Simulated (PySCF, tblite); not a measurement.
# C₃H₄F₂: bond homolysis, EPR parameters, part 3 of 4

tblite 0.8.0 and PySCF 2.14.0. Atoms count from 0. Earlier steps stand in the parts before.

## 26. Single point (C₃H₃F₂ radical, [CH]=CC(F)F): M06-2X/def2-TZVP

Geometry: PBE0-D3(BJ)/def2-SVP.

Job settings and geometry (Å):

```
{"job": {"kind": "sp", "xc": "M06-2X", "basis": "def2-TZVP", "grid": 3}, "charge": 0, "multiplicity": 2}
C      1.355536    -0.161812     0.271838
C      0.313687     0.417324    -0.276280
C     -1.098715    -0.031761    -0.062804
F     -1.667372    -0.333300    -1.252476
F     -1.820140     0.975204     0.480578
H      2.438526    -0.047142     0.288206
H      0.420822     1.291512    -0.940200
H     -1.167661    -0.913038     0.596380
```

Standard output:

```text
coarse grid: 33560 points
cycle   1  E = -315.6179994559  dE =  7.184e-01  |g| = 4.814e-01  |ddm| = 1.558e+00
cycle   2  E = -315.6148223004  dE =  3.177e-03  |g| = 5.613e-01  |ddm| = 5.164e-01
cycle   3  E = -315.7075145681  dE = -9.269e-02  |g| = 4.098e-02  |ddm| = 2.342e-01
cycle   4  E = -315.7086660552  dE = -1.151e-03  |g| = 2.361e-02  |ddm| = 5.270e-02
cycle   5  E = -315.7091174532  dE = -4.514e-04  |g| = 1.083e-02  |ddm| = 2.925e-02
cycle   6  E = -315.7092579231  dE = -1.405e-04  |g| = 5.451e-03  |ddm| = 1.522e-02
cycle   7  E = -315.7093067866  dE = -4.886e-05  |g| = 2.373e-03  |ddm| = 1.088e-02
cycle   8  E = -315.7093196895  dE = -1.290e-05  |g| = 9.116e-04  |ddm| = 5.208e-03
cycle   9  E = -315.7093231814  dE = -3.492e-06  |g| = 3.895e-04  |ddm| = 3.010e-03
final grid: 100304 points
cycle  10  E = -315.7097821410  dE = -7.630e-06  |g| = 8.718e-04  |ddm| = 1.002e-02
cycle  11  E = -315.7097823842  dE = -2.432e-07  |g| = 7.122e-04  |ddm| = 1.083e-03
cycle  12  E = -315.7097825584  dE = -1.742e-07  |g| = 1.839e-04  |ddm| = 4.621e-04
cycle  13  E = -315.7097826056  dE = -4.716e-08  |g| = 8.492e-05  |ddm| = 2.634e-04
cycle  14  E = -315.7097826199  dE = -1.437e-08  |g| = 5.219e-05  |ddm| = 1.447e-04
cycle  15  E = -315.7097826282  dE = -8.225e-09  |g| = 2.707e-05  |ddm| = 1.476e-04
converged SCF energy = -315.7097826282
```

Wall time 25 s (1 thread of Arm Neoverse V1, shared host); peak memory 0.58 GiB.

## 27. Geometry optimisation with GFN2-xTB

This step treats C3H3F2 radical, labelled `C=[C]C(F)F` (the label fixes atoms and charge, not where charge and spin sit).

Job settings and geometry (Å):

```
{"job": {"kind": "relax", "xc": "GFN2-xTB", "basis": "xTB"}, "charge": 0, "multiplicity": 2}
C      1.391300    -0.303700     0.133900
C      0.299300     0.377200    -0.321900
C     -1.069500    -0.011600     0.063700
F     -1.802200    -0.257700    -1.079900
F     -1.702100     1.028200     0.690900
H      1.258300    -1.169700     0.786500
H      2.391200     0.001900    -0.147500
H     -1.123800    -0.876800     0.729300
```

Standard output:

```text
step      E/eV     max force
  0    -469.97499    4.470
  1    -470.11435    3.616
  2    -470.19434    0.804
  3    -470.20542    0.431
  4    -470.21646    0.373
  5    -470.22132    0.393
  6    -470.23489    0.368
  7    -470.24226    0.350
  8    -470.24911    0.251
  9    -470.25532    0.231
 10    -470.26225    0.344
 11    -470.26885    0.343
 12    -470.27522    0.237
 13    -470.28063    0.182
 14    -470.28419    0.135
 15    -470.28574    0.114
 16    -470.28647    0.090
 17    -470.28694    0.060
 18    -470.28719    0.040
 19    -470.28734    0.027
 20    -470.28743    0.019
 21    -470.28746    0.012
 22    -470.28747    0.010
```

The steps of the relaxation:

| step | energy from step 0 (eV) | largest force (eV/Å) |
| --- | --- | --- |
| 0 | 0.0000 | 4.4702 |
| 1 | -0.1394 | 3.6165 |
| 2 | -0.2194 | 0.8036 |
| 3 | -0.2304 | 0.4306 |
| 4 | -0.2415 | 0.3731 |
| 5 | -0.2463 | 0.3930 |
| 6 | -0.2599 | 0.3677 |
| 7 | -0.2673 | 0.3496 |
| 8 | -0.2741 | 0.2508 |
| 9 | -0.2803 | 0.2309 |
| 10 | -0.2873 | 0.3440 |
| 11 | -0.2939 | 0.3431 |
| 12 | -0.3002 | 0.2368 |
| 13 | -0.3056 | 0.1823 |
| 14 | -0.3092 | 0.1348 |
| 15 | -0.3107 | 0.1142 |
| 16 | -0.3115 | 0.0896 |
| 17 | -0.3120 | 0.0605 |
| 18 | -0.3122 | 0.0405 |
| 19 | -0.3123 | 0.0269 |
| 20 | -0.3124 | 0.0187 |
| 21 | -0.3125 | 0.0116 |
| 22 | -0.3125 | 0.0103 |

Close pairs (by a distance rule), those that changed most:

| bond | before (Å) | after (Å) | change (Å) |
| --- | --- | --- | --- |
| C0–C1 | 1.365 | 1.291 | -0.074 |
| C2–F3 | 1.380 | 1.357 | -0.023 |
| C2–H7 | 1.093 | 1.114 | +0.021 |
| C2–F4 | 1.369 | 1.357 | -0.012 |
| C1–C2 | 1.474 | 1.463 | -0.011 |
| C0–H6 | 1.083 | 1.080 | -0.003 |
| C0–H5 | 1.092 | 1.092 | -0.000 |

The next job starts from the end point, and lists it.

## 28. Harmonic vibrations with GFN2-xTB

Job settings and geometry (Å):

```
{"job": {"kind": "ir", "xc": "GFN2-xTB", "basis": "xTB"}, "charge": 0, "multiplicity": 2}
C      1.433164    -0.323237     0.146839
C      0.297602     0.199461    -0.174580
C     -1.134019     0.003838     0.055680
F     -1.808123    -0.204351    -1.103810
F     -1.703979     1.088726     0.639020
H      1.547825    -1.197456     0.791299
H      2.364077     0.088000    -0.213580
H     -1.354107    -0.867071     0.714094
```

Standard output:

```text
mode    cm-1     km/mol
  1     -38.2      1.94
  2     222.3      0.04
  3     294.4      4.44
  4     410.8     14.90
  5     564.8     13.93
  6     567.1      0.09
  7     853.0     27.12
  8     885.6     15.83
  9     991.5     38.23
 10    1002.9    251.16
 11    1095.1    109.65
 12    1220.8     44.33
 13    1222.1      9.47
 14    1348.6     25.14
 15    1809.5      5.80
 16    2710.3     31.73
 17    2869.1      6.32
 18    3062.5      0.10
ZPE 126.617  H(298)-E 143.712  G(298)-E 49.220 kJ/mol  S 316.93 J/(mol K)
```

The strongest bands and the atoms that carry them (share of the mass-weighted mode):

```
cm⁻¹  km/mol                               atoms
 853    27.1  H6 26 %, C2 22 %, H5 18 %, C0 17 %
 886    15.8           H6 47 %, H5 28 %, C0 22 %
 992    38.2           C2 27 %, C1 23 %, H5 17 %
1003   251.2           C2 64 %, F3 15 %, F4 15 %
1095   109.7                    C2 55 %, C1 10 %
1221    44.3                    H7 78 %, C2 18 %
1349    25.1                    H6 49 %, H5 41 %
2710    31.7                             H7 94 %
```

## 29. Geometry optimisation at PBE0-D3(BJ)/def2-SVP

This step treats C₃H₃F₂ radical, labelled `C=[C]C(F)F` (the label fixes atoms and charge, not where charge and spin sit).

The job, as its differences from that of step 28:

```diff
@@ -1,2 +1,2 @@
-{"job": {"kind": "ir", "xc": "GFN2-xTB", "basis": "xTB"}, "charge": 0, "multiplicity": 2}
+{"job": {"xc": "PBE0", "basis": "def2-SVP", "d3": "d3bj", "grid": 1, "kind": "geom"}, "charge": 0, "multiplicity": 2}
 C      1.433164    -0.323237     0.146839
```

Standard output:

```text
step   0  E = -315.13106983  max force = 0.020796
step   1  E = -315.13213013  max force = 0.009651
step   2  E = -315.13240413  max force = 0.002849
step   3  E = -315.13251320  max force = 0.001743
step   4  E = -315.13254451  max force = 0.001316
step   5  E = -315.13256033  max force = 0.000748
step   6  E = -315.13258167  max force = 0.000928
step   7  E = -315.13259844  max force = 0.001227
step   8  E = -315.13260447  max force = 0.000755
step   9  E = -315.13260628  max force = 0.000161
optimisation converged
```

It took 32 s on 1 thread of Arm Neoverse V1, shared host.

Relaxation path:

```
step  energy from step 0 (eV)  largest force component (eV/Å)
   0                   0.0000                          1.0694
   1                  -0.0289                          0.4963
   2                  -0.0363                          0.1465
   3                  -0.0393                          0.0896
   4                  -0.0401                          0.0677
   5                  -0.0406                          0.0385
   6                  -0.0411                          0.0477
   7                  -0.0416                          0.0631
   8                  -0.0418                          0.0388
   9                  -0.0418                          0.0083
```

Distances of close pairs at the start and the end, largest changes first:

```
 bond  before (Å)  after (Å)  change (Å)
C0–C1       1.291      1.311      +0.021
C0–H6       1.080      1.096      +0.016
C1–C2       1.463      1.475      +0.012
C0–H5       1.092      1.102      +0.010
C2–F3       1.357      1.349      -0.008
C2–F4       1.357      1.349      -0.008
C2–H7       1.114      1.110      -0.004
```

The next job starts from the end point, and lists it.

```
                         at the end point                value
rotational constants (GHz, main isotopes)  9.805, 3.686, 2.872
                        dipole moment (D)                 2.53
                                     ⟨S²⟩                0.765
```

## 30. Harmonic vibrations (C₃H₃F₂ radical, C=[C]C(F)F): PBE0-D3(BJ)/def2-SVP

Job settings and geometry (Å):

```
{"job": {"xc": "PBE0", "basis": "def2-SVP", "d3": "d3bj", "grid": 2, "kind": "hessian"}, "charge": 0, "multiplicity": 2}
C      1.432738    -0.234470     0.016918
C      0.248811     0.294910    -0.177796
C     -1.147049    -0.048617     0.153582
F     -1.872546    -0.235537    -0.968009
F     -1.728598     0.940507     0.863362
H      1.553896    -1.185096     0.560666
H      2.350001     0.239748    -0.349626
H     -1.193895    -0.980711     0.754851
```

Standard output:

```text
coarse grid: 7296 points
cycle   1  E = -314.9944482652  dE =  5.989e-01  |g| = 4.965e-01  |ddm| = 2.098e+00
cycle   2  E = -314.9186009781  dE =  7.585e-02  |g| = 7.050e-01  |ddm| = 8.635e-01
cycle   3  E = -315.0864678172  dE = -1.679e-01  |g| = 4.848e-02  |ddm| = 5.156e-01
cycle   4  E = -315.0872778838  dE = -8.101e-04  |g| = 3.620e-02  |ddm| = 9.265e-02
cycle   5  E = -315.0880609222  dE = -7.830e-04  |g| = 1.062e-02  |ddm| = 3.879e-02
cycle   6  E = -315.0881660542  dE = -1.051e-04  |g| = 4.660e-03  |ddm| = 1.567e-02
cycle   7  E = -315.0882133396  dE = -4.729e-05  |g| = 2.273e-03  |ddm| = 1.106e-02
cycle   8  E = -315.0882387148  dE = -2.538e-05  |g| = 1.174e-03  |ddm| = 1.072e-02
cycle   9  E = -315.0882450256  dE = -6.311e-06  |g| = 5.171e-04  |ddm| = 6.042e-03
final grid: 72952 points
cycle  10  E = -315.1325494406  dE = -1.824e-05  |g| = 4.184e-03  |ddm| = 1.042e-02
cycle  11  E = -315.1325455826  dE =  3.858e-06  |g| = 5.549e-03  |ddm| = 7.333e-03
cycle  12  E = -315.1325567687  dE = -1.119e-05  |g| = 3.713e-04  |ddm| = 4.045e-03
cycle  13  E = -315.1325568686  dE = -9.987e-08  |g| = 1.346e-04  |ddm| = 5.387e-04
cycle  14  E = -315.1325569123  dE = -4.372e-08  |g| = 9.098e-05  |ddm| = 3.250e-04
cycle  15  E = -315.1325569345  dE = -2.216e-08  |g| = 7.509e-05  |ddm| = 2.694e-04
cycle  16  E = -315.1325569487  dE = -1.426e-08  |g| = 2.415e-05  |ddm| = 2.737e-04
cycle  17  E = -315.1325569506  dE = -1.883e-09  |g| = 1.128e-05  |ddm| = 1.087e-04
cycle  18  E = -315.1325569508  dE = -2.233e-10  |g| = 2.690e-06  |ddm| = 3.707e-05
cycle  19  E = -315.1325569508  dE = -1.563e-11  |g| = 4.715e-07  |ddm| = 1.113e-05
converged SCF energy = -315.1325569508

mode    cm-1
  1      92.2
  2     253.6
  3     333.7
  4     455.0
  5     616.1
  6     629.7
  7     866.7
  8     923.1
  9    1078.8
 10    1161.6
 11    1179.9
 12    1341.4
 13    1368.2
 14    1405.2
 15    1794.8
 16    3016.9
 17    3091.7
 18    3212.1
ZPE 136.498  H(298)-E 152.631  G(298)-E 60.096 kJ/mol  S 310.37 J/(mol K)
```

Wall time 2 min (1 thread of Arm Neoverse V1, shared host); peak memory 1.4 GiB.

Zero-point energy 136.50 kJ/mol (xTB gave 126.62).

## 31. Single point (C₃H₃F₂ radical, C=[C]C(F)F): M06-2X/def2-TZVP

Geometry: PBE0-D3(BJ)/def2-SVP.

The job, as its differences from that of step 30:

```diff
@@ -1,2 +1,2 @@
-{"job": {"xc": "PBE0", "basis": "def2-SVP", "d3": "d3bj", "grid": 2, "kind": "hessian"}, "charge": 0, "multiplicity": 2}
+{"job": {"kind": "sp", "xc": "M06-2X", "basis": "def2-TZVP", "grid": 3}, "charge": 0, "multiplicity": 2}
 C      1.432738    -0.234470     0.016918
```

Standard output:

```text
coarse grid: 33560 points
cycle   1  E = -315.6095593160  dE =  7.475e-01  |g| = 4.976e-01  |ddm| = 1.559e+00
cycle   2  E = -315.5982861174  dE =  1.127e-02  |g| = 5.960e-01  |ddm| = 5.334e-01
cycle   3  E = -315.7067199455  dE = -1.084e-01  |g| = 4.411e-02  |ddm| = 2.566e-01
cycle   4  E = -315.7080061654  dE = -1.286e-03  |g| = 2.898e-02  |ddm| = 6.759e-02
cycle   5  E = -315.7086364559  dE = -6.303e-04  |g| = 1.196e-02  |ddm| = 2.864e-02
cycle   6  E = -315.7088246447  dE = -1.882e-04  |g| = 6.068e-03  |ddm| = 2.225e-02
cycle   7  E = -315.7088834850  dE = -5.884e-05  |g| = 2.302e-03  |ddm| = 1.272e-02
cycle   8  E = -315.7088972471  dE = -1.376e-05  |g| = 8.820e-04  |ddm| = 5.977e-03
cycle   9  E = -315.7089005393  dE = -3.292e-06  |g| = 4.244e-04  |ddm| = 2.995e-03
final grid: 100304 points
cycle  10  E = -315.7095357797  dE = -8.164e-06  |g| = 1.116e-03  |ddm| = 1.101e-02
cycle  11  E = -315.7095360865  dE = -3.068e-07  |g| = 9.986e-04  |ddm| = 1.418e-03
cycle  12  E = -315.7095363871  dE = -3.006e-07  |g| = 2.012e-04  |ddm| = 5.433e-04
cycle  13  E = -315.7095364464  dE = -5.930e-08  |g| = 1.121e-04  |ddm| = 3.122e-04
cycle  14  E = -315.7095364677  dE = -2.130e-08  |g| = 5.868e-05  |ddm| = 1.721e-04
cycle  15  E = -315.7095364792  dE = -1.145e-08  |g| = 3.331e-05  |ddm| = 1.731e-04
cycle  16  E = -315.7095364813  dE = -2.175e-09  |g| = 1.206e-05  |ddm| = 7.650e-05
converged SCF energy = -315.7095364813
```

It took 27 s on 1 thread of Arm Neoverse V1, shared host; peak memory 0.58 GiB.

## 32. Geometry optimisation with GFN2-xTB

This step treats C₃H₃F₂ radical, labelled `C=C[C](F)F` (the label fixes atoms and charge, not where charge and spin sit).

Job settings and geometry (Å):

```
{"job": {"kind": "relax", "xc": "GFN2-xTB", "basis": "xTB"}, "charge": 0, "multiplicity": 2}
C      1.391300    -0.303700     0.133900
C      0.299300     0.377200    -0.321900
C     -1.069500    -0.011600     0.063700
F     -1.802200    -0.257700    -1.079900
F     -1.702100     1.028200     0.690900
H      1.258300    -1.169700     0.786500
H      2.391200     0.001900    -0.147500
H      0.412700     1.249900    -0.950400
```

Standard output:

```text
step      E/eV     max force
  0    -470.46353    3.425
  1    -470.58339    2.668
  2    -470.65366    0.756
  3    -470.67283    0.349
  4    -470.68427    0.365
  5    -470.68970    0.397
  6    -470.69787    0.311
  7    -470.70184    0.194
  8    -470.70462    0.141
  9    -470.70650    0.123
 10    -470.70764    0.101
 11    -470.70822    0.096
 12    -470.70871    0.090
 13    -470.70934    0.092
 14    -470.71004    0.102
 15    -470.71051    0.075
 16    -470.71077    0.066
 17    -470.71100    0.062
 18    -470.71130    0.064
 19    -470.71158    0.050
 20    -470.71173    0.025
 21    -470.71178    0.017
 22    -470.71181    0.017
 23    -470.71184    0.018
 24    -470.71188    0.014
 25    -470.71190    0.015
 26    -470.71193    0.020
 27    -470.71201    0.038
 28    -470.71228    0.093
 29    -470.71239    0.397
 30    -470.71388    0.244
 31    -470.71674    0.297
 32    -470.71059    0.214
 33    -470.71158    0.056
 34    -470.71160    0.023
 35    -470.71159    0.045
 36    -470.71159    0.037
 37    -470.71142    0.206
 38    -470.71164    0.033
 39    -470.71165    0.098
 40    -470.71162    0.042
 41    -470.71161    0.004
 42    -470.72055    0.543
 43    -470.72648    0.252
 44    -470.73000    0.207
 45    -470.73120    0.126
 46    -470.73256    0.124
 47    -470.73590    0.261
 48    -470.74146    0.457
 49    -470.75232    0.637
 50    -470.76609    0.768
 51    -470.79499    0.909
 52    -470.89798    1.705
 53    -470.98734    2.652
 54    -471.07086    2.225
 55    -471.22453    1.430
 56    -471.30480    1.541
 57    -471.40645    0.917
 58    -471.44861    0.644
 59    -471.46452    1.241
 60    -471.48505    0.394
 61    -471.49518    0.271
 62    -471.50926    0.365
 63    -471.51421    0.291
 64    -471.52171    0.245
 65    -471.52928    0.240
 66    -471.53873    0.324
 67    -471.54520    0.270
 68    -471.54924    0.184
 69    -471.55243    0.160
 70    -471.55517    0.141
 71    -471.55688    0.132
 72    -471.55764    0.071
 73    -471.55796    0.059
 74    -471.55822    0.052
 75    -471.55849    0.045
 76    -471.55870    0.043
 77    -471.55881    0.023
 78    -471.55886    0.017
 79    -471.55888    0.012
 80    -471.55890    0.010
 81    -471.55891    0.009
```

Relaxation path: (not every step is listed) (the energy doesn't fall at every step)

```
step  energy from step 0 (eV)  largest force (eV/Å)
   0                   0.0000                3.4255
   1                  -0.1199                2.6680
   2                  -0.1901                0.7560
   3                  -0.2093                0.3488
   4                  -0.2207                0.3645
   5                  -0.2262                0.3968
   6                  -0.2343                0.3111
   7                  -0.2383                0.1944
   8                  -0.2411                0.1414
  14                  -0.2465                0.1020
  20                  -0.2482                0.0253
  26                  -0.2484                0.0204
  32                  -0.2471                0.2144
  38                  -0.2481                0.0327
  44                  -0.2665                0.2071
  50                  -0.3026                0.7681
  56                  -0.8413                1.5413
  62                  -1.0457                0.3649
  68                  -1.0857                0.1842
  74                  -1.0947                0.0516
  76                  -1.0952                0.0433
  77                  -1.0953                0.0232
  78                  -1.0953                0.0172
  79                  -1.0953                0.0118
  80                  -1.0954                0.0103
  81                  -1.0954                0.0092
```

Distances of close pairs at the start and the end, largest changes first:

```
 bond  before (Å)  after (Å)  change (Å)
C1–C2       1.474      1.369      -0.105
C2–F3       1.380      1.329      -0.052
C2–F4       1.369      1.329      -0.040
C0–H5       1.092      1.075      -0.018
C0–H6       1.083      1.073      -0.010
C0–C1       1.365      1.370      +0.005
C1–H7       1.081      1.080      -0.001
```

The next job starts from the end point, and lists it.

## 33. Harmonic vibrations with GFN2-xTB

Job settings and geometry (Å):

```
{"job": {"kind": "ir", "xc": "GFN2-xTB", "basis": "xTB"}, "charge": 0, "multiplicity": 2}
C      1.318292    -0.378260    -0.102566
C      0.339021     0.579752    -0.094750
C     -1.003145     0.309475    -0.094179
F     -1.541603    -0.905101    -0.103413
F     -1.952829     1.239011    -0.085442
H      1.069925    -1.423918    -0.108864
H      2.355209    -0.103858    -0.104345
H      0.596430     1.628906    -0.088536
```

Standard output:

```text
mode    cm-1     km/mol
  1     211.6      1.19
  2     214.4      2.14
  3     331.1      6.55
  4     434.0     12.88
  5     531.5      0.17
  6     537.6      4.62
  7     763.8     27.66
  8     824.5     47.05
  9     925.1     22.93
 10    1010.8     41.73
 11    1186.7    173.16
 12    1254.4     72.93
 13    1323.5     33.11
 14    1457.9     31.88
 15    1541.5    155.44
 16    3090.5      5.10
 17    3131.8      4.83
 18    3177.3     11.26
ZPE 131.277  H(298)-E 147.595  G(298)-E 55.508 kJ/mol  S 308.86 J/(mol K)
```

Which atoms move in the most intense modes:

```csv
cm⁻¹,km/mol,atoms
764,27.7,"H6 39 %, H5 30 %, C0 24 %"
824,47.0,"F3 29 %, F4 22 %, C1 21 %, H6 14 %"
1011,41.7,"H6 24 %, H7 20 %, H5 18 %, C0 12 %"
1187,173.2,"C2 46 %, H7 17 %, F4 15 %"
1254,72.9,"H7 48 %, C2 25 %, C0 11 %"
1324,33.1,"C1 26 %, H5 25 %, H6 24 %, C2 12 %"
1458,31.9,"C0 33 %, H6 23 %, H5 21 %, C1 12 %"
1542,155.4,"C2 50 %, C1 40 %"
```

## 34. Relaxing the molecule at PBE0-D3(BJ)/def2-SVP

This step treats C₃H₃F₂ radical, labelled `C=C[C](F)F` (the label fixes atoms and charge, not where charge and spin sit).

The job, as its differences from that of step 33:

```diff
@@ -1,2 +1,2 @@
-{"job": {"kind": "ir", "xc": "GFN2-xTB", "basis": "xTB"}, "charge": 0, "multiplicity": 2}
+{"job": {"xc": "PBE0", "basis": "def2-SVP", "d3": "d3bj", "grid": 1, "kind": "geom"}, "charge": 0, "multiplicity": 2}
 C      1.318292    -0.378260    -0.102566
```

Standard output:

```text
step   0  E = -315.17407885  max force = 0.025006
step   1  E = -315.17326444  max force = 0.009913
step   2  E = -315.17481382  max force = 0.008949
step   3  E = -315.17540359  max force = 0.005528
step   4  E = -315.17541213  max force = 0.004319
step   5  E = -315.17550067  max force = 0.001189
step   6  E = -315.17549907  max force = 0.000880
step   7  E = -315.17551542  max force = 0.000151
optimisation converged
```

Wall time 25 s (1 thread of Arm Neoverse V1, shared host).

Relaxation path: (the energy doesn't fall at every step)

```
step  energy from step 0 (eV)  largest force component (eV/Å)
   0                   0.0000                          1.2859
   1                   0.0222                          0.5097
   2                  -0.0200                          0.4602
   3                  -0.0360                          0.2843
   4                  -0.0363                          0.2221
   5                  -0.0387                          0.0611
   6                  -0.0386                          0.0453
   7                  -0.0391                          0.0078
```

Distances of close pairs at the start and the end, largest changes first:

| bond | before (Å) | after (Å) | change (Å) |
| --- | --- | --- | --- |
| C0–C1 | 1.370 | 1.389 | +0.020 |
| C2–F4 | 1.329 | 1.311 | -0.018 |
| C2–F3 | 1.329 | 1.311 | -0.018 |
| C0–H6 | 1.073 | 1.090 | +0.017 |
| C0–H5 | 1.075 | 1.091 | +0.017 |
| C1–H7 | 1.080 | 1.093 | +0.013 |
| C1–C2 | 1.369 | 1.370 | +0.001 |

The end geometry stands in the next job.

```
                         at the end point                 value
  point group (found at 0.08 Å tolerance)                    Cs
rotational constants (GHz, main isotopes)  10.390, 4.020, 2.899
                        dipole moment (D)                  0.97
                                     ⟨S²⟩                 0.784
```

[end of part 3 of 4]
